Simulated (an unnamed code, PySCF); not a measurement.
System: indium atom, In, charge 0, multiplicity 2.

Property: electron affinity (to the triplet state of charge -1; a negative value means that the extra electron is unbound and the number depends on the basis; each state is the SCF solution reached for its spin), in eV. Correlated levels leave the core frozen unless marked. UHF or UKS for open shells. No spin-orbit coupling. Frozen are the shells of the preceding noble gas and the d and f shells that filled before the atom's block. In def2 rows, elements after Kr have scalar-relativistic effective core potentials. Anions need diffuse functions: def2-D sets add few. Basis-set limits of correlation are two-point, X^-3; Hartree-Fock from the larger set. The bracket is a focal-point correction in the basis named.

```csv
level,program,electron affinity (eV)
HF/def2-SVPD,unnamed code,-0.17
HF/def2-TZVPPD,unnamed code,0.00
HF/def2-QZVPPD,unnamed code,0.03
SVWN5/def2-TZVPD,unnamed code,0.49
PBE/def2-TZVPD,unnamed code,0.38
r2SCAN/def2-TZVPD,unnamed code,0.45
B3LYP/def2-TZVPD,unnamed code,0.33
BHLYP/def2-TZVPD,unnamed code,0.20
M06-2X/def2-TZVPD,PySCF,0.24
CAM-B3LYP/def2-TZVPD,unnamed code,0.29
B2PLYP/def2-TZVPD,unnamed code,0.23
MP2/def2-SVPD,unnamed code,0.03
MP2/def2-QZVPPD,unnamed code,0.32
"RI-MP2/CBS(def2-TZVPPD,def2-QZVPPD)",unnamed code,0.33
SCS-MP2/def2-TZVPPD,unnamed code,0.18
CCSD/def2-SVPD,unnamed code,0.06
CCSD/def2-TZVPPD,unnamed code,0.28
CCSD(T)/def2-SVPD,unnamed code,0.08
CCSD(T)/def2-TZVPPD,unnamed code,0.31
"RI-MP2/CBS(def2-TZVPPD,def2-QZVPPD)+[CCSD(T)-MP2]/def2-TZVPPD",unnamed code,0.39
```

The unnamed code is a first-principles code.
